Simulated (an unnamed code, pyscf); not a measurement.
:HC–CH=CH₂ [triplet] → :HC–CH=CH₂ [triplet], a hydrogen shift on the triplet surface: C–H broken, C–H formed. Optimised with ωB97X-D3(BJ)/def2-SVP in PySCF. Wave-function energies: unnamed code, frozen core, RHF or UHF references. In kJ/mol, from one conformer of the reactant, which is also the product; the conformer at the ends of the path lies slightly lower, so barriers from there are slightly higher.

```tsv
level	barrier	reaction energy
ωB97M-D3(BJ)/def2-TZVP	212.56	0.00
B3LYP-D3(BJ)/def2-TZVP	212.75	0.00
CCSD(T)/cc-pV(D+d)Z	212.91	0.00
CCSDT(Q)/cc-pV(D+d)Z	___	0.00
CCSD(T)/cc-pV(T+d)Z	212.82	0.00
CCSD(T)/cc-pV(Q+d)Z	___	0.00
```

Problem. Fill in the missing entries.

Solution. 
- CCSDT(Q)/cc-pV(D+d)Z, barrier: 211.31
- CCSD(T)/cc-pV(Q+d)Z, barrier: 211.71

In cc-pV(D+d)Z, going from CCSD(T) to CCSDT(Q) shifts the barrier by -1.59 and the reaction energy by 0.00 kJ/mol. With HF in the quadruple-zeta basis and the correlation energy extrapolated as X⁻³ from X = 3, 4, CCSD(T) gives 210.84 and 0.00; adding the double-zeta shift gives ΔE‡ = 209.24 and ΔE = 0.00 kJ/mol, without core correlation, relativity or geometry relaxation at these levels. :HC–CH=CH₂ [triplet] lies 228.90 kJ/mol over its isomer H₂C=C=CH₂, and others may lie lower still (electronic energy, ωB97M-D3(BJ)). One saddle was located; it need not be the lowest between these sides. A UHF reference is spin-contaminated (<S²> up to 2.32).
